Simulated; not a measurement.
Results of revPBE (PAW) for rock-salt SrSe.

Numerical settings: plane-wave cutoff 520 eV, 10×10×10 k mesh, Fermi–Dirac smearing 0.01 eV, scalar-relativistic PAW data made under PBE.

The cell is scaled about its equilibrium volume:

```csv
V (Å³/atom),P (GPa),direct gap at Γ (eV),smallest gap on the k mesh (eV)
30.229,2.66,3.169,2.278
30.873,1.67,3.072,2.324
31.516,0.79,2.980,2.366
32.159,-0.01,2.892,2.405
32.802,-0.72,2.807,2.440
33.445,-1.37,2.726,2.473
34.089,-1.95,2.649,2.503
```

The fundamental gap (2.40 eV at the equilibrium volume, with added k points) lies elsewhere than Γ–Γ.

Spin–orbit coupling is not included.
